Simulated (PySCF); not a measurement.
Homolysis of single bonds, series silaethenyl-X. Isolated molecules, 0 K electronic values unless said otherwise. One relaxed conformer stands for each flexible species; it need not be the lowest. Strings in code marks are SMILES.

Calculation: PBE-D3(BJ)/def2-TZVP // PBE0-D3(BJ)/def2-TZVP in PySCF. 

| species | dipole moment (D) |
|---|---|
| radical fragment (`[CH2]C`) | 0.35 |
| whole molecule (`[SiH](=C)C(C)C` (C–Si–C–C torsion 1°)) | – |
| radical fragment (`C=[SiH][CH]C` (C–Si–C–C torsion 0°)) | – |
| whole molecule (`[SiH](Cl)=C`) | 0.74 |
| radical fragment (`[CH]=O`) | (withheld) |
| radical fragment (`O=[C]C`) | 2.42 |
| whole molecule (`OC([SiH]=C)=O` (C–Si–C–O torsion 0°, Si–C–O–H torsion -180°)) | – |
| whole molecule (`C#C[SiH]=C`) | 1.06 |

### Question
Fill in the missing entries.

### Answer

- radical fragment (`[CH]=O`), dipole moment (D): 1.45
